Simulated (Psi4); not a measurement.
# C2H3Al (AlH2(CCH)) at r2SCAN/def2-TZVP, part 2 of 2

Psi4 1.11. Earlier steps stand in the parts before.

## 3. The distorted shape: a single-point energy at r2SCAN/def2-TZVP

The input, job.in:

```
memory 1600 mb

molecule {
  Al
  H 1 1.549986
  H 1 2.7911 2 114.9433
  C 1 1.943607 2 122.45081 3 -179.99638
  C 4 1.213785 2 154.60146 1 -179.58102
  H 5 1.055997 2 161.61131 1 -179.81127
  symmetry c1
  no_reorient
  no_com
}

set basis def2-TZVP
set reference rks
set puream true
set e_convergence 1e-09
set d_convergence 1e-08
set scf_type pk
set dft_radial_points 99
set dft_spherical_points 590

energy_value, wavefunction = energy('r2scan', return_wfn=True)
oeprop(wavefunction, 'MULLIKEN_CHARGES', 'QUADRUPOLE', 'DIPOLE', title='R2SCAN')
print_variables()
```

The run is started by

```sh
$ psi4 -n 1 job.in job.out
```

job.out:

```text
Psi4 1.11 release

   => Loading Basis Set <=

    Name: DEF2-TZVP
    Role: ORBITAL
    Keyword: BASIS

         ---------------------------------------------------------
                                   SCF
                              RKS Reference
                        1 Threads,   1525 MiB Core
         ---------------------------------------------------------

  ==> Geometry <==

    Molecular point group: c1
    Full point group: C1

    Geometry (in Angstrom), charge = 0, multiplicity = 1:

       Center              X                  Y                   Z               Mass
    ------------   -----------------  -----------------  -----------------  -----------------
         AL           0.001025903112     0.976085842332     0.642623244036    26.981538530000
         H            0.001025903112     0.976085842332     2.192609244036     1.007825032230
         H            0.001025903112     3.506847572201    -0.534442717000     1.007825032230
         C            0.000922278983    -0.664031627603    -0.400268334472    12.000000000000
         C           -0.002949498969    -1.690142224754    -1.048617066233    12.000000000000
         H           -0.005379570874    -2.584004132552    -1.610875590888     1.007825032230

  Running in c1 symmetry.

  Rotational constants: A =      2.36123  B =      0.15021  C =      0.14122 [cm^-1]
  Rotational constants: A =  70787.90704  B =   4503.07519  C =   4233.75480 [MHz]
  Nuclear repulsion =   66.435401963027971

  Charge       = 0
  Multiplicity = 1
  Electrons    = 28
  Nalpha       = 14
  Nbeta        = 14

  ==> Algorithm <==

  SCF Algorithm Type is PK.
  DIIS enabled.
  MOM disabled.
  Fractional occupation disabled.
  Guess Type is SAD.
  Energy threshold   = 1.00e-09
  Density threshold  = 1.00e-08
  Integral threshold = 1.00e-12

  ==> Primary Basis <==

  Basis Set: DEF2-TZVP
    Blend: DEF2-TZVP
    Number of shells: 47
    Number of basis functions: 117
    Number of Cartesian functions: 132
    Spherical Harmonics?: true
    Max angular momentum: 3

  ==> DFT Potential <==

   => LibXC <=

    Version 7.1.2

   => Composite Functional: R2SCAN <=

    r2SCAN Meta-GGA XC Functional  (0.1021/acs.jpclett.0c02405)

    Deriv               =              1
    GGA                 =           TRUE
    Meta                =           TRUE

    Exchange Hybrid     =          FALSE
    MP2 Hybrid          =          FALSE

   => Exchange Functionals <=

    1.0000   XC_MGGA_X_R2SCAN

   => Correlation Functionals <=

    1.0000   XC_MGGA_C_R2SCAN

   => LibXC Density Thresholds  <==

    XC_MGGA_C_R2SCAN:  1.00E-15
    XC_MGGA_X_R2SCAN:  1.00E-11

   => Molecular Quadrature <=

    Radial Scheme          =       TREUTLER
    Pruning Scheme         =           NONE
    Nuclear Scheme         =       TREUTLER

    Blocking Scheme        =         OCTREE
    BS radius alpha        =              1
    Pruning alpha          =              1
    Radial Points          =             99
    Spherical Points       =            590
    Total Points           =         337032
    Total Blocks           =           2445
    Max Points             =            256
    Max Functions          =            113
    Weights Tolerance      =       1.00E-15

  ==> Integral Setup <==

  Using in-core PK algorithm.
   Calculation information:
      Number of atoms:                   6
      Number of AO shells:              47
      Number of primitives:             85
      Number of atomic orbitals:       132
      Number of basis functions:       117

      Integral cutoff                 1.00e-12
      Number of threads:                 1

  Performing in-core PK
  Using 47658312 doubles for integral storage.
  We computed 539426 shell quartets total.
  Whereas there are 636756 unique shell quartets.

  ==> DiskJK: Disk-Based J/K Matrices <==

    J tasked:                  Yes
    K tasked:                   No
    wK tasked:                  No
    Memory [MiB]:             1029
    Schwarz Cutoff:          1E-12

  Cached 5.3% of DFT collocation blocks in 0.113 [GiB].

  Minimum eigenvalue in the overlap matrix is 2.5153290145E-05.
  Reciprocal condition number of the overlap matrix is 4.1799212842E-06.
    Using symmetric orthogonalization.

  ==> Pre-Iterations <==

  SCF Guess: Superposition of Atomic Densities via on-the-fly atomic UHF (no occupation information).

   -------------------------
    Irrep   Nso     Nmo
   -------------------------
     A        117     117
   -------------------------
    Total     117     117
   -------------------------

  ==> Iterations <==

                        Total Energy        Delta E     RMS |[F,P]|

   @RKS iter SAD:  -319.43558340033576   -3.19436e+02   0.00000e+00
   @RKS iter   1:  -319.87131663396366   -4.35733e-01   6.75405e-03 DIIS/ADIIS
   @RKS iter   2:  -316.44097707500862    3.43034e+00   1.50444e-02 DIIS/ADIIS
   @RKS iter   3:  -320.06507143216083   -3.62409e+00   4.00815e-03 DIIS/ADIIS
   @RKS iter   4:  -320.05809569970950    6.97573e-03   4.60750e-03 DIIS/ADIIS
   @RKS iter   5:  -320.21646754605035   -1.58372e-01   6.00289e-04 DIIS/ADIIS
   @RKS iter   6:  -320.21594316090079    5.24385e-04   4.28657e-04 DIIS/ADIIS
   @RKS iter   7:  -320.21969999938869   -3.75684e-03   1.39929e-04 DIIS/ADIIS
   @RKS iter   8:  -320.22012645565189   -4.26456e-04   9.95168e-06 DIIS
   @RKS iter   9:  -320.22012730759315   -8.51941e-07   2.89219e-06 DIIS
   @RKS iter  10:  -320.22012741465136   -1.07058e-07   8.05119e-07 DIIS
   @RKS iter  11:  -320.22012742403649   -9.38513e-09   1.10958e-07 DIIS
   @RKS iter  12:  -320.22012742415131   -1.14824e-10   3.28648e-08 DIIS
   @RKS iter  13:  -320.22012742416115   -9.83391e-12   6.16674e-09 DIIS
  Energy and wave function converged.

  ==> Post-Iterations <==

   Electrons on quadrature grid:
      Ntotal   =   27.9999996596 ; deviation = -3.404e-07

    Orbital Energies [Eh]
    ---------------------

    Doubly Occupied:

       1A    -55.819442     2A    -10.063330     3A    -10.046110
       4A     -4.125982     5A     -2.668809     6A     -2.661890
       7A     -2.658191     8A     -0.729984     9A     -0.534979
      10A     -0.429753    11A     -0.341165    12A     -0.290127
      13A     -0.287746    14A     -0.216738

    Virtual:

      15A     -0.107649    16A     -0.105987    17A     -0.029393
      18A      0.003618    19A      0.025172    20A      0.089553
      21A      0.092842    22A      0.109406    23A      0.129370
      24A      0.149456    25A      0.164268    26A      0.185248
      27A      0.214894    28A      0.218928    29A      0.253186
      30A      0.278488    31A      0.296347    32A      0.300401
      33A      0.344689    34A      0.351266    35A      0.372952
      36A      0.396266    37A      0.409332    38A      0.421265
      39A      0.465214    40A      0.556092    41A      0.593573
      42A      0.606040    43A      0.670203    44A      0.678025
      45A      0.693395    46A      0.700377    47A      0.705322
      48A      0.738673    49A      0.744238    50A      0.758727
      51A      0.776307    52A      0.794926    53A      0.816256
      54A      0.867725    55A      0.959698    56A      0.995264
      57A      1.014860    58A      1.026124    59A      1.030948
      60A      1.076794    61A      1.246591    62A      1.378200
      63A      1.398490    64A      1.405808    65A      1.481557
      66A      1.498834    67A      1.504776    68A      1.532174
      69A      1.640444    70A      1.646482    71A      1.653699
      72A      1.725592    73A      1.803349    74A      1.914911
      75A      1.917443    76A      1.931362    77A      1.981365
      78A      2.017095    79A      2.183879    80A      2.330374
      81A      2.339639    82A      2.349553    83A      2.415515
      84A      2.545700    85A      2.557626    86A      2.578397
      87A      2.580431    88A      2.586709    89A      2.754051
      90A      2.782515    91A      2.828595    92A      2.855549
      93A      2.955883    94A      3.009640    95A      3.013008
      96A      3.031108    97A      3.036707    98A      3.159825
      99A      3.166291   100A      3.205247   101A      3.226601
     102A      3.512466   103A      3.681128   104A      3.690379
     105A      3.798718   106A      3.811362   107A      4.284457
     108A      4.706603   109A      4.716410   110A      4.776967
     111A      5.390791   112A      7.485570   113A      9.144868
     114A      9.198860   115A      9.511359   116A     22.123939
     117A     22.714734

    Final Occupation by Irrep:
              A
    DOCC [    14 ]
    NA   [    14 ]
    NB   [    14 ]

  @RKS Final Energy:  -320.22012742416115

   => Energetics <=

    Nuclear Repulsion Energy =             66.4354019630279709
    One-Electron Energy =                -572.0240837025653491
    Two-Electron Energy =                 215.6971733601633900
    DFT Exchange-Correlation Energy =     -30.3286190447871569
    Empirical Dispersion Energy =           0.0000000000000000
    VV10 Nonlocal Energy =                  0.0000000000000000
    Total Energy =                       -320.2201274241611486

Computation Completed

Properties will be evaluated at   0.000000,   0.000000,   0.000000 [a0]

Properties computed using the SCF density matrix

 Multipole Moments:

 ------------------------------------------------------------------------------------
     Multipole            Electronic (a.u.)      Nuclear  (a.u.)        Total (a.u.)
 ------------------------------------------------------------------------------------

 L = 1.  Multiply by 2.5417464519 to convert [e a0] to [Debye]
 Dipole X            :          0.0027271           -0.0040711           -0.0013440
 Dipole Y            :         -2.0537783            0.8749472           -1.1788311
 Dipole Z            :          0.7833518           -0.5516475            0.2317043
 Magnitude           :                                                    1.2013873

 ------------------------------------------------------------------------------------

	total time  =         64 seconds =       1.07 minutes

Properties will be evaluated at   0.000000,   0.000000,   0.000000 [a0]

Properties computed using the R2SCAN density matrix

 Multipole Moments:

 ------------------------------------------------------------------------------------
     Multipole            Electronic (a.u.)      Nuclear  (a.u.)        Total (a.u.)
 ------------------------------------------------------------------------------------

 L = 1.  Multiply by 2.5417464519 to convert [e a0] to [Debye]
 Dipole X            :          0.0027271           -0.0040711           -0.0013440
 Dipole Y            :         -2.0537783            0.8749472           -1.1788311
 Dipole Z            :          0.7833518           -0.5516475            0.2317043
 Magnitude           :                                                    1.2013873

 L = 2.  Multiply by 1.3450342976 to convert [e a0^2] to [Debye ang]
 Quadrupole XX       :        -18.3277991            0.0003643          -18.3274347
 Quadrupole XY       :         -0.1973014            0.2062418            0.0089404
 Quadrupole XZ       :         -0.1186981            0.1259866            0.0072885
 Quadrupole YY       :       -211.1998662          186.0474056          -25.1524605
 Quadrupole YZ       :        -84.6308402           88.6031630            3.9723227
 Quadrupole ZZ       :        -93.7483560           73.6192858          -20.1290702
 Traceless XX        :         89.4308747          -86.5553209            2.8755538
 Traceless YY        :       -103.4411924           99.4917204           -3.9494720
 Traceless ZZ        :         14.0103178          -12.9363995            1.0739183

 ------------------------------------------------------------------------------------
  Mulliken Charges: (a.u.)
   Center  Symbol    Alpha    Beta     Spin     Total
       1    AL     6.25030  6.25030  0.00000  0.49939
       2     H     0.53417  0.53417  0.00000 -0.06833
       3     H     0.59179  0.59179  0.00000 -0.18358
       4     C     3.15082  3.15082  0.00000 -0.30165
       5     C     3.06830  3.06830  0.00000 -0.13660
       6     H     0.40462  0.40462  0.00000  0.19077

   Total alpha = 14.00000, Total beta = 14.00000, Total charge = -0.00000

  Variable Map:
  ----------------------------------------------------------------------------
  "CURRENT ENERGY"              =>    -320.220127424161
  "CURRENT REFERENCE ENERGY"    =>    -320.220127424161
  "DD SOLVATION ENERGY"         =>       0.000000000000
  "DFT FUNCTIONAL TOTAL ENERGY" =>    -320.220127424161
  "DFT TOTAL ENERGY"            =>    -320.220127424161
  "DFT VV10 ENERGY"             =>       0.000000000000
  "DFT XC ENERGY"               =>     -30.328619044787
  "GRID ELECTRONS ALPHA"        =>      13.999999829805
  "GRID ELECTRONS BETA"         =>      13.999999829805
  "GRID ELECTRONS TOTAL"        =>      27.999999659610
  "NUCLEAR REPULSION ENERGY"    =>      66.435401963028
  "ONE-ELECTRON ENERGY"         =>    -572.024083702565
  "PCM POLARIZATION ENERGY"     =>       0.000000000000
  "PE ENERGY"                   =>       0.000000000000
  "SCF ITERATION ENERGY"        =>    -320.220127424161
  "SCF ITERATIONS"              =>      13.000000000000
  "SCF TOTAL ENERGY"            =>    -320.220127424161
  "TWO-ELECTRON ENERGY"         =>     215.697173360163
  "XC GRID RADIAL POINTS"       =>      99.000000000000
  "XC GRID SPHERICAL POINTS"    =>     590.000000000000
  "XC GRID TOTAL POINTS"        =>  337032.000000000000

  Array Variable Map:
  ----------------------------------------------------------------------------
  "CURRENT DIPOLE"              =>      -0.001343999918 ... 0.231704280133 1 by 3
  "R2SCAN DIPOLE"               =>      -0.001343999918 ... 0.231704280133 1 by 3
  "R2SCAN QUADRUPOLE"           =>     -18.327434724649 ... -20.129070180045 1 by 6
  "SCF DIPOLE"                  =>      -0.001343999918 ... 0.231704280133 1 by 3
  "SCF TOTAL ENERGIES"          =>    -319.435583400336 ... -320.220127424161 1 by 14

    Psi4 run time: 0:01:03.99
```

Wall time 65 s (1 thread of Intel Xeon Platinum 8259CL at 2.50GHz (Skylake/Cascade Lake), shared host); peak memory 0.71 GiB.

## 4. Summary of results

This closing draws on all 2 parts.

Level: r2SCAN/def2-TZVP.

| quantity | value |
| --- | --- |
| first shape: total energy | -320.32116 Eh |
| first shape: dipole moment | 0.74 D |
| first shape: HOMO energy | -7.11 eV |
| first shape: LUMO energy | -2.35 eV |
| first shape: HOMO–LUMO gap | 4.77 eV |
| first shape: largest force on an atom | 0.737 eV/Å |
| distorted shape: total energy | -320.22013 Eh |
| distorted shape: dipole moment | 3.05 D |
| distorted shape: HOMO energy | -5.90 eV |
| distorted shape: LUMO energy | -2.93 eV |
| distorted shape: HOMO–LUMO gap | 2.97 eV |
| energy change with the Al1–H3 bond stretched from 1.551 to 2.791 Å | 2.749 eV |

One bond (distorted shape) is far stretched, which a spin-restricted single reference describes badly; a broken-symmetry solution may lie lower. With the Al1–H3 bond stretched from 1.551 to 2.791 Å the energy rises by 2.75 eV (265 kJ/mol). The first shape isn't relaxed at this level, so the change isn't measured from a minimum. A restricted reference can't describe the breaking bond well at this length. The largest force (first shape) is 0.74 eV/Å: the shape isn't a stationary point for this species at this level. Mulliken charges (first shape) run from -0.31 on C4 to +0.55 on Al1; they depend strongly on the basis.
